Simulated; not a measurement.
Coupled-cluster run, `C#CCNC#C`.

```yaml
crystal:
  periodic: [false, false, false]
  atoms:
    - {symbol: C, position_ang: [-1.920311, -1.081079, 1.129606]}
    - {symbol: C, position_ang: [-1.022871, -1.021784, 0.335603]}
    - {symbol: C, position_ang: [0.095083, -0.945260, -0.598685]}
    - {symbol: N, position_ang: [1.192588, -0.091091, -0.157787]}
    - {symbol: C, position_ang: [1.003700, 1.236126, -0.201491]}
    - {symbol: C, position_ang: [0.848690, 2.424459, -0.297968]}
    - {symbol: H, position_ang: [-2.721616, -1.125967, 1.828859]}
    - {symbol: H, position_ang: [0.496365, -1.947322, -0.772966]}
    - {symbol: H, position_ang: [-0.250927, -0.567917, -1.563647]}
    - {symbol: H, position_ang: [1.630426, -0.412944, 0.694109]}
    - {symbol: H, position_ang: [0.714174, 3.475781, -0.375135]}
basis:
  gaussian: {orbitals: def2-TZVPP}
correlation: {method: ccsd_t}
```

```sh
$ dft run in.yaml --threads 4 --pin off --events-out ev --progress --plain --max-ram 10444MiB
```

Output of the program, abridged:

```
Functional definition: HF
1544 factors; integrals over basis functions are off by at most 9.7e-4 eV
mean field evaluation 1: about -6707.2490 eV, gradient 3.7e1 eV
mean field evaluation 2: about -6707.7097 eV, gradient 3.7e1 eV
mean field evaluation 4: about -6711.4417 eV, gradient 3.7e0 eV
mean field evaluation 8: about -6711.4919 eV, gradient 3.0e-1 eV
mean field -6711.49274445 eV, -246.6428091453 hartree, gradient 7.6e-6 eV, S^2 0.000000; 0 other end points of the search recorded, 0 dependent functions left out
6 core orbitals not correlated: weight in the atoms' cores, before any rotation towards them, 1.000 or more for the frozen orbitals, at most 0.000 for the correlated occupied ones
reference -6711.49274445 eV, -246.6428091453 hartree; 15, 15 occupied and 235, 235 virtual orbitals, 1544 factors
second order -26.44328338 eV of doubles, -0.00000000 eV of singles
cycle   1  -26.24575151 eV  change    2.0e-1 eV  update   1.2e-1
cycle   2  -26.97768075 eV  change   -7.3e-1 eV  update   3.7e-2
cycle   3  -27.13821747 eV  change   -1.6e-1 eV  update   1.7e-2
cycle   4  -27.13597509 eV  change    2.2e-3 eV  update   5.0e-3
cycle   5  -27.13931860 eV  change   -3.3e-3 eV  update   2.1e-3
cycle   6  -27.14050107 eV  change   -1.2e-3 eV  update   5.4e-4
cycle   7  -27.14045785 eV  change    4.3e-5 eV  update   2.1e-4
cycle   8  -27.14044270 eV  change    1.5e-5 eV  update   6.9e-5
cycle   9  -27.14046746 eV  change   -2.5e-5 eV  update   3.4e-5
perturbative correction -1.36467000 eV, -0.0501506974 hartree
Total energy: -6739.99788190 eV, -247.6903536252 hartree
```

Run time 2.9 min (4 threads of an Arm Neoverse V1 on a shared host); peak host memory 6.2 GiB.

MP2 recovers 92.8 % of the CCSD(T) correlation energy and the triples give 4.8 %; T1 = 0.0126.
